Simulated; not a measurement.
The input, for the program:

```yaml
crystal:
  periodic: [false, false, false]
  atoms:
    - {symbol: B, position_ang: [0.000000, 0.000000, 1.528108]}
    - {symbol: B, position_ang: [0.000000, 0.000000, -1.920892]}
    - {symbol: H, position_ang: [0.000000, 1.047868, 2.106470]}
    - {symbol: H, position_ang: [0.000000, -1.047868, 2.106470]}
basis:
  gaussian: {orbitals: 6-31G}
magnetization: {spin_polarized: false, initial_magnetization: 2}
correlation: {method: sc_nevpt2, electrons: all, active_space: {window: {electrons: 2, orbitals: 1}}}
```

```sh
$ dft run in.yaml --threads 1 --pin off --events-out ev --progress --plain --max-ram 2393MiB
```

Problem. One thing in this input was set wrong on purpose, beside settings that are merely unusual. What is the gravest fault, and what does the program do?

Solution. Impossible active window. How the run ends: stopped by an error.
```
316 factors; integrals over basis functions are off by at most 2.7e-4 eV
mean field evaluation 1: about -1362.6186 eV, gradient 1.3e1 eV
mean field evaluation 2: about -1362.6174 eV, gradient 1.3e1 eV
mean field evaluation 4: about -1366.7112 eV, gradient 8.1e0 eV
mean field evaluation 8: about -1367.6100 eV, gradient 4.4e-1 eV
mean field evaluation 16: about -1367.6117 eV, gradient 1.4e-2 eV
mean field evaluation 32: about -1367.6102 eV, gradient 1.7e-4 eV
mean field evaluation 64: about -1367.6102 eV, gradient 2.3e-6 eV
mean field evaluation 96: about -1367.3318 eV, gradient 6.0e-6 eV
mean field evaluation 128: about -1366.1598 eV, gradient 4.4e-1 eV
mean field -1367.62372533 eV, -50.2592448972 hartree, gradient 2.6e-6 eV, S^2 2.000000; 15 other end points of the search recorded, 0 dependent functions left out
reference -1367.62372533 eV, -50.2592448972 hartree; 7, 5 occupied and 15, 17 virtual orbitals, 316 factors
Error: 2 electrons in 1 orbitals form no window around the highest filled level of the reference
```

Cost: the run behind this (4 atoms in its input) lasted 0.27 s of wall time on one thread of Arm Neoverse V1. The host was shared, and the program was a development build.
